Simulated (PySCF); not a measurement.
Spectroscopy problems

PySCF calculation with couplings computed with B3LYP/pcJ-1 (spin–dipole term left out of most H,H and C,H couplings), GIAO PBE0/pcSseg-1 shieldings and geometry: PBE0-D3(BJ)/def2-SVP; no solvent model, single conformer, rapidly exchanging positions averaged, relativity neglected.

References, each an isolated molecule treated in the same way: $^{1}$H, $^{13}$C against TMS. Multiplet labels drop J under 1 Hz and among equivalent protons, and merge close values. Unscaled 3J(H,H) run several per cent high. Where no couplings were computed, multiplicities follow the n + 1 count of equivalent neighbours, and m marks all less simple cases (inequivalent or close neighbours, rings, F or P nearby). Shifts are as computed. Against solution values, carbons near 30 ppm lie about +2 ppm off and those near 130 ppm about +4 ppm. Of 246 compounds with measured shifts, 49 miss one by over three times the rms of a fit or turn the order of signals round; such compounds aren't used in these exercises.

(1) C6H6. $^{1}$H NMR (400 MHz, computed): δ 7.47 (s, 6H). $^{13}$C{$^{1}$H} NMR (computed): δ 134.0 (CH). Identify the compound.

(2) C4H5N. $^{1}$H NMR (600 MHz, computed): δ 0.98 (m, 1H), 0.90 (m, 2H), 0.82 (m, 2H). $^{13}$C{$^{1}$H} NMR (computed): δ 126.7 (C), 9.2 (CH2), -2.2 (CH). What is it?

## Answers

(1) `c1ccccc1`. Rings plus π bonds: 4 (1 ring in the answer). 1 carbon signal for 6 carbons: some carbons are equivalent by symmetry or fast rotation. Carbon types of the structure: 6 × CH, which accounts for all hydrogens. δC 134.0: aromatic CH; the aromatic region. δH 7.47: hydrogen on an aromatic CH; aromatic region.

This is the structure that produced the data.

(2) SMILES N#CC1CC1. The formula gives 3 degrees of unsaturation (1 ring in the answer). 3 carbon signals for 4 carbons: some carbons are equivalent by symmetry or fast rotation. Carbon types of the structure: 1 × C, 1 × CH, 2 × CH2, which accounts for all hydrogens. δC 126.7: nitrile carbon; C≡N carbons fall here, among the sp2 signals but without a proton. δC 9.2, -2.2: three-membered-ring carbon; carbons of three-membered rings are unusually shielded. δH 0.98, 0.90, 0.82: hydrogen on a three-membered-ring carbon; cyclopropane-type protons are shielded by the ring.

This is the structure that produced the data.

Wall times: PBE0/pcSseg-1 NMR shielding (2 runs, 10 to 12 atoms), 6.5 to 10 s each; B3LYP/pcJ-1 indirect spin-spin coupling (10 atoms), 12 s. They ran on one thread (processor not recorded). The times give a sense of scale, and aren't a controlled comparison.
